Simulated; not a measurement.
A nudged elastic band was laid between two geometries of AlH₃O (5 atoms, charge 0, multiplicity 1).

These are results of an electronic-structure code, RKS B3LYP-D4/def2-SVP, not measurements.

```
movable images  : 9
climbing image  : yes
spring          : 5.0 eV/Å²
optimiser       : quadratic models (default)
start path      : through a guess of the saddle point
force threshold : 0.05 eV/Å
iteration limit : 60
end points      : relaxed
```

Image 0:

```xyz
5
Properties=species:S:1:pos:R:3
Al 0.280 -0.080 0.321
H 0.167 -0.002 1.899
O 1.777 -0.425 -0.422
H 2.615 -0.592 0.019
H -0.925 0.148 -0.670
```

Image 10:

```xyz
5
Properties=species:S:1:pos:R:3
Al -0.761 0.178 0.277
H 1.709 -0.355 1.534
O 1.285 -0.269 0.668
H 1.934 -0.467 -0.025
H -0.251 -0.039 -1.307
```

Question: Which bonds break or form, and what moves?

Answer: Bonds broken: Al1–H2. Bonds formed: H2–O3.

Question: Give the energies along the band, and the barrier.

Answer: The run converged. The highest image is number 5 of 0 to 10, 305.9 kJ/mol above the first end and 110.8 kJ/mol above the last; the last end lies 195.1 kJ/mol above the first. A vibrational analysis at the climbing image gives one clearly imaginary mode, 1470i cm⁻¹: a first-order saddle point. The orbitals stay closed-shell, which can raise the energy where a bond breaks towards radicals; this wasn't checked here.

| image | path coordinate (Å) | energy (kJ/mol) | Al1–H2 (Å) | H2–O3 (Å) |
| --- | --- | --- | --- | --- |
| 0 | 0.00 | 0.0 | 1.58 | 2.86 |
| 1 | 0.35 | 10.9 | 1.58 | 2.74 |
| 2 | 0.70 | 50.6 | 1.57 | 2.44 |
| 3 | 1.06 | 132.1 | 1.58 | 2.06 |
| 4 | 1.41 | 241.7 | 1.62 | 1.69 |
| 5 | 1.76 | 305.9 | 1.73 | 1.32 |
| 6 | 2.04 | 261.4 | 1.92 | 1.06 |
| 7 | 2.33 | 218.3 | 2.23 | 0.98 |
| 8 | 2.62 | 202.9 | 2.52 | 0.97 |
| 9 | 2.90 | 196.7 | 2.70 | 0.97 |
| 10 | 3.19 | 195.1 | 2.82 | 0.97 |

Question: What is the geometry of the highest image?

Answer: 
```xyz
5
Properties=species:S:1:pos:R:3
Al -0.185 0.158 0.407
H 1.107 -0.174 1.508
O 1.662 -0.122 0.313
H 2.273 -0.783 -0.070
H -0.941 -0.031 -1.010
```

Question: What are the harmonic wavenumbers there?

Answer: 1470i, 300, 365, 547, 659, 792, 1652, 1790, 3636 cm⁻¹.

Time of the run: 2.4 min on 1 thread of Arm Neoverse N1, on a shared host, peak memory 0.09 GiB.
